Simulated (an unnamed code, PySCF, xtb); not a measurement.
Lewis adducts of B(F)3. All species are isolated molecules in the gas phase. One relaxed conformer stands for each flexible species; it need not be the lowest. Strings in code marks are SMILES.

Quantity: electronic binding energy of the ligand (relaxed singlet parts, no counterpoise or zero-point term), in kcal/mol. The restricted reference of [B(F)3(pyridine)] and `c1ccncc1` is unstable towards unrestricted orbitals.

Level 1: frozen-core CCSD(T)/cc-pVTZ // PBE-D3(BJ)/def2-SVP (unnamed code)
Level 2: PBE-D3(BJ)/def2-TZVP // PBE-D3(BJ)/def2-SVP (PySCF)
Level 3: HF/cc-pVTZ // PBE-D3(BJ)/def2-SVP (unnamed code)
Level 4: GFN2-xTB (xtb)

| species | level 2 | level 3 | level 4 |
|---|---|---|---|
| O(CH3)2: [B(F)3(O(CH3)2)] | 13.4 | 8.78 | 17.6 |
| N(CH3)3: [B(F)3(N(CH3)3)] | 28.1 | 21.0 | 29.0 |
| CH3OH: [B(F)3(CH3OH)] | 13.0 | 8.68 | 16.7 |
| pyridine: [B(F)3(pyridine)] | 24.7 | 17.5 | 27.2 |
| CH3CN: [B(F)3(CH3CN)] | 8.12 | 2.07 | 12.5 |
| H2O: [B(F)3(H2O)] | 10.2 | 4.99 | 14.8 |

Problem. What does level 1 give for each?

Solution. 
- O(CH3)2: [B(F)3(O(CH3)2)]: 16.4
- N(CH3)3: [B(F)3(N(CH3)3)]: 32.7
- CH3OH: [B(F)3(CH3OH)]: 14.6
- pyridine: [B(F)3(pyridine)]: 25.1
- CH3CN: [B(F)3(CH3CN)]: 6.73
- H2O: [B(F)3(H2O)]: 10.2
